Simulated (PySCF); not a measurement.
Mapped SMILES: `[F:1][C@H:2]1[CH:3]=[CH:4][CH2:5]1`; H(Xn) means a hydrogen on atom n. Ha(C5) is cis to F1 on the ring; Hb(C5) is trans to F1 on the ring.

No solvent model, non-relativistic Hamiltonian, single conformer. Shieldings: GIAO PBE0/pcSseg-1; structure optimised with PBE0-D3(BJ)/def2-SVP; PySCF 2.14.0 with density-fitted response routines.

Scale: TMS for $^{13}$C (σref 184.41), $^{1}$H (σref 31.27); $^{19}$F (σref 177.25) vs CFCl3 (reference shieldings calculated alike).

| atoms | nucleus | count | δ (ppm) |
| --- | --- | --- | --- |
| C2 | $^{13}$C | 1 | 87.6 |
| H(C3) | $^{1}$H | 1 | 6.45 |
| C3 | $^{13}$C | 1 | 148.3 |
| Hb(C5) | $^{1}$H | 1 | 2.82 |
| H(C4) | $^{1}$H | 1 | ? |
| C4 | $^{13}$C | 1 | 148.4 |
| Ha(C5) | $^{1}$H | 1 | 2.77 |
| F1 | $^{19}$F | 1 | ? |
| H(C2) | $^{1}$H | 1 | ? |
| C5 | $^{13}$C | 1 | 42.5 |

Task: Estimate the values marked ?.

Result: 
- H(C4): 6.48 ppm, hydrogen on an alkene CH; olefinic region
- H(C2): 5.23 ppm, hydrogen on an allylic sp3 CH bonded to F; its carbon carries F, which withdraws density
- F1: -186.9 ppm, fluorine on an sp3 carbon

Shifts are as computed. Against solution values, carbons near 30 ppm lie about +2 ppm off and those near 130 ppm about +5 ppm. Of 1211 compounds with measured shifts, 218 miss one by over three times the rms of a fit or turn the order of signals round; such compounds aren't used in these exercises. Unscaled 19F shifts against computed CFCl3 carry errors that often reach 10 to 50 ppm.

Timing: the PBE0/pcSseg-1 NMR shielding run behind this (10 atoms in its input) took 6.4 s on one thread (processor not recorded).
